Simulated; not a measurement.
**HAlP, doublet: breathe scan**

Starting geometry (PBE0/def2-TZVP stationary point for this spin, not checked as a minimum):

```yaml
atoms:
  - { symbol: Al, position_ang: [0.0000, 0.0000, 0.1876] }
  - { symbol: P, position_ang: [0.0000, 0.0000, -1.9566] }
  - { symbol: H, position_ang: [0.0000, 0.0000, 1.7690] }
```

From there all distances are scaled together; atoms are numbered as listed. Energies are in kJ/mol, counted from the starting geometry at the same level.

Basis 6-31G. Only valence electrons are correlated (noble-gas cores frozen). Prefix R: restricted or restricted open-shell reference; prefix U: unrestricted. Active spaces: valence = (9e, 9o) chosen from the atoms' valence shells.

Unrestricted rows (U) aren't spin-pure: their determinants' ⟨S²⟩ exceeds S(S+1) by up to 2.01, so they mix in states of higher spin, at the starting point too. For open shells CISD is restricted-active-space CI with the open shells as a complete middle space. Runs in a small pair space aren't shown, since their orbitals change along the scan. A value is left out where its run failed or describes another state than the reference as far as symmetry and spin tell, or, spin-broken singlets apart, can't be checked.

Full CI is exact within this basis and frozen core; it isn't the basis-set limit. The frozen core follows each run's orbitals, which can shift R against U totals by a few meV.

| scale of all distances | full CI | unpaired electrons (full CI) | error UHF | error CISD | error UCCSDT | error UCCSDT(Q) | error CASSCF (valence space) | error MRCISD (valence space) |
| --- | --- | --- | --- | --- | --- | --- | --- | --- |
| 0.868 | 214.2 | 1.05 | -23.4 | -7.6 | -0.1 | 0.2 | 1.6 | 0.0 |
| 1.000 | 0.0 | 1.10 | 0.0 | 0.0 | 0.0 | 0.0 | 0.0 | 0.0 |
| 1.098 | -2.4 | 1.17 | 11.8 | 7.4 | 0.4 | -0.3 | -0.4 | 0.1 |
| 1.290 | 112.1 | 1.45 | -0.3 | 23.4 | 2.4 | 0.7 | 2.0 | 0.5 |
| 1.520 | 250.7 | 2.46 | – | 39.7 | – | – | 4.0 | 1.6 |
| 1.720 | 306.9 | 4.39 | -128.6 | 71.3 | 1.2 | 1.3 | -6.5 | 1.3 |
| 1.995 | 319.2 | 4.98 | -140.7 | 138.5 | -0.4 | 0.2 | -14.5 | -0.7 |
| 2.375 | 321.1 | 5.04 | -143.1 | – | -0.6 | 0.1 | -16.9 | -1.2 |

Unpaired electrons are Σ n²(2−n)² over natural occupations. Errors are those of relative energies. In total energy the starting point itself misses full CI by: UHF 262.7, CISD 27.4, UCCSDT 0.3, UCCSDT(Q) -0.3, CASSCF (valence space) 73.9, MRCISD (valence space) 2.1 kJ/mol.

Spread of the error over the points with a reference, to 2.375 (largest less smallest): UCCSDT(Q) 1.6 (7 of 8 points), MRCISD (valence space) 2.8, UCCSDT 3.0 (7 of 8 points), CASSCF (valence space) 20.9, CISD 146.1 (7 of 8 points), UHF 154.9 (7 of 8 points) kJ/mol.

CASSCF lacks dynamic correlation, of which the bound molecule has more, so its curve rises 16.9 kJ/mol too little out to 2.375.

Timing: 182 timed runs behind this (inputs of 3 atoms; 10 unconverged or failed) lasted 0.66 s to 12 min of wall time each (median 5.5 s), on one thread of Arm Neoverse V1. Among them: CCSD(T)/6-31G (16 runs), 0.84 to 36 s each; PBE0/6-31G (8 runs), 1.2 to 17 s each; PBE/6-31G (8 runs), 1.1 to 14 s each; CCSDT(Q)/6-31G (13 runs), 3.5 to 56 s each; CCSDTQ/6-31G (5 runs), 31 s to 1.7 min each. Launch command: `dft run in.yaml --threads 1 --pin off --events-out ev --progress --plain --max-ram 2393MiB`. Each time covers all that its run computed. The hosts were shared, and the program was a development build.
